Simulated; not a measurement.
A run for the program: R-CCSD(T)/aug-cc-pV(D+d)Z on SiH4 (SMILES [SiH4]). Files ending in .json are basis or fitting sets from the Basis Set Exchange.

Input:
```yaml
crystal:
  periodic: [false, false, false]
  atoms:
    - {symbol: Si, position_ang: [-0.17786572, -0.08132707, 3.25419089]}
    - {symbol: H, position_ang: [-0.31464732, 1.38828997, 3.33470284]}
    - {symbol: H, position_ang: [-1.15899545, -0.62873967, 2.29142898]}
    - {symbol: H, position_ang: [-0.41559670, -0.67769408, 4.58898788]}
    - {symbol: H, position_ang: [1.19066614, -0.43091569, 2.80763191]}
basis:
  gaussian:
    orbitals: aug-cc-pV_D+d_Z.json
magnetization: {spin_polarized: false}
correlation: {method: ccsd_t, electrons: outside_noble_gas}
scf: {lower_state_search: off}
```

The head of its log:

```
WARN dft: RAYON_NUM_THREADS=2 ignored (pool sized by the plan → 2); use --threads N
Functional definition: HF
these checks for a lower state are left out or cut short: stability, starts, cluster_reference, orbital_swaps, neighbouring_geometries, increment
integrals: 0.04 GiB planned
680 factors; integrals over basis functions are off by at most 7.9e-4 eV
mean field: 0.10 GiB planned
mean field evaluation 1: about -7924.6871 eV, gradient 9.7e0 eV
mean field evaluation 2: about -7924.6863 eV, gradient 9.7e0 eV
mean field evaluation 4: about -7925.3239 eV, gradient 3.2e-1 eV
mean field evaluation 8: about -7925.3247 eV, gradient 1.4e-5 eV
mean field -7925.32468954 eV, -291.2503103627 hartree, gradient 2.9e-6 eV, S^2 0.000000; 0 other end points of the search recorded, 0 dependent functions left out
5 core orbitals not correlated
reference -7925.32468954 eV, -291.2503103627 hartree; 4, 4 occupied and 59, 59 virtual orbitals, 680 factors
```

What total energy does the run end on?

-291.4066 hartree (reference determinant -291.2503, T1 diagnostic 0.011).
